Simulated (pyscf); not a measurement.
H₂N–NH–SiH₃ (SMILES NN[SiH3]) + H• (SMILES [H]) → H₂N–NH₂ (SMILES NN) + SiH₃• (SMILES [SiH3]), a substitution at N (doublet surface; N–Si broken, H–N formed). Optimised with ωB97X-D3(BJ)/def2-SVP in PySCF. MP2 and CC: frozen core, UHF for open shells. ΔMP2 is the change of the MP2 total energy from the triple- to the quadruple-zeta basis. Energies in kcal/mol from the separated reactants.

Small-basis levels: PySCF, no dispersion term, spherical d functions. Open shells are spin-unrestricted. 

### Question
Quick HF/3-21G single points give ΔE‡ = 37.9 kcal/mol and ΔE = -6.3 kcal/mol. What does CCSD(T)/def2-TZVPP + ΔMP2(QZVPP) give, and how far is the quick result from it?

### Answer
CCSD(T)/def2-TZVPP + ΔMP2(QZVPP) gives ΔE‡ = 13.0 kcal/mol and ΔE = -8.8 kcal/mol. HF/3-21G lies 25.0 kcal/mol over it in the barrier and 2.5 kcal/mol over it in the reaction energy, so on this step it does not hold to within 3.0 kcal/mol. CCSD(T)/def2-TZVPP + ΔMP2(QZVPP) has limits of its own. On the product side the descent ends in a complex, 5.5 kcal/mol under the separated species and 28.8 kcal/mol under the saddle at ωB97X-D3(BJ)/def2-TZVP. At ωB97X-D3(BJ)/def2-TZVP the barrier from the zero used here is 18.3 kcal/mol. Abstraction by the radical was not located in this set and often lies lower. H₂N–NH–SiH₃ lies 57.4 kcal/mol over its isomer H₂N–SiH₂–NH₂ (electronic energy, ωB97M-D3(BJ)/def2-TZVP). This is the saddle that the search found; another between the same sides may lie lower. The angle at the attacked N is 126°. The CCSD(T) − MP2 part came from the unnamed code, without density fitting, on the same reference.
